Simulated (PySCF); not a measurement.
# Structure revision by computed shifts

A compound C4H8F2 gives the data below (simulated from a calculation) and was assigned the structure `CC(C)C(F)F`.

13C{1H} NMR (computed): δ 94.4 (CH, m, 2C), 18.0 (CH3, m, 2C).

1H NMR (500 MHz, computed): δ 4.42 (m, 2H), 1.35 (ddd, J = 23.6, 7.2, 1.9 Hz, 6H).

[PySCF: shieldings: GIAO KT3/pcSseg-2; couplings computed with B3LYP/pcJ-1 (spin–dipole term only in couplings to heteroatoms); geometry: PBE0-D3(BJ)/def2-SVP; rapidly exchanging positions averaged; single conformer; in vacuum; relativity neglected]

References, each an isolated molecule treated in the same way: 1H and 13C against TMS.

(1) Compare with the shifts computed for the proposed structure, pairing carbons in order of shift.

(2) Which isomer fits?

Results:

(1) Numbering as in the mapped SMILES `[CH3:1][CH:2]([CH3:3])[CH:4]([F:5])[F:6]` (H(Xn): hydrogen on atom n).

```
atom  computed for proposal  given list  difference
  C4                  124.2        94.4       +29.8
  C2                   38.4        94.4       -56.0
  C1                   16.1        18.0        -1.9
  C3                   16.1        18.0        -1.9
```

The rms difference is 31.7 ppm and the largest -56.0 ppm at C2 (sp3 CH). The proposal also would give 3 carbon signals, not 2. The proposal doesn't fit.

(2) `C[C@@H](F)[C@@H](C)F`.

1. Carbon types of the structure: 2 × CH, 2 × CH3, which accounts for all hydrogens.
2. δC 94.4: sp3 CH bonded to F; deshielded by the electronegative neighbour.
3. δC 18.0: methyl carbon; aliphatic region, no heteroatom directly attached.
4. δH 4.42: hydrogen on an sp3 CH bonded to F; its carbon carries F, an electronegative neighbour.
5. δH 1.35: hydrogen on a methyl carbon.

The data come from this structure; uniqueness wasn't tested.

Common functionals overestimate the size of one-bond C–F couplings by tens of Hz; these are unscaled. Splittings below 1 Hz are ignored in the labels, and close J values are merged. Couplings among chemically equivalent protons are left out too, so labels in AA′BB′ or AA′XX′ sets are apparent multiplicities. Unscaled 3J(H,H) at this level run about 10 % above measured values. Shifts are as computed, not scaled to solution data. Of 1211 compounds with measured shifts, 218 miss one by over three times the rms of a fit or turn the order of signals round; such compounds aren't used in these exercises. Vicinal couplings across rotatable single bonds and in flexible rings belong to the one computed conformer; a conformer average would change them.

Wall times with 14 atoms in the input: B3LYP/pcJ-1 indirect spin-spin coupling, 39 s; KT3/pcSseg-2 NMR shielding (2 runs), 50 to 63 s each. They ran on one thread of Arm Neoverse V1 (where recorded). This isn't a like-for-like benchmark. Some hosts were shared, so the times are rough.
